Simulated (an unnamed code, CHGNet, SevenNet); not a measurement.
**Lattice parameter c of Zn3P2 (P4₂/nmc, No. 137) at several levels of theory**

No measured value is used here.

```tsv
level (code)	value (Å)
CHGNet 0.3.0 (CHGNet)	11.560
CHGNet-r²SCAN (CHGNet)	11.460
SevenNet-l3i5 (SevenNet)	11.496
LDA (unnamed code)	11.119
PBE (unnamed code)	11.449
PBEsol (unnamed code)	11.248
PBE-D3(BJ) (unnamed code)	11.265
PBE-D4 (unnamed code)	11.284
r²SCAN (unnamed code)	11.337
r²SCAN-D4 (unnamed code)	11.285
r²SCAN+rVV10 (unnamed code)	11.287
```

CHGNet 0.3.0, CHGNet-r²SCAN, SevenNet-l3i5, LDA, PBE, PBEsol, PBE-D3(BJ), PBE-D4, r²SCAN, r²SCAN-D4, r²SCAN+rVV10: the relaxation could not lower the start's symmetry, so the cell can be a saddle point above a distorted one. The unnamed code's density-functional and Hartree–Fock values are scalar-relativistic unless marked +SOC, with PAW data made under PBE.

Machine-learned potentials (CHGNet 0.3.0, CHGNet-r²SCAN, SevenNet-l3i5) are trained on DFT data, which may include these solids.

The unnamed code is a quantum-chemistry and plane-wave program.
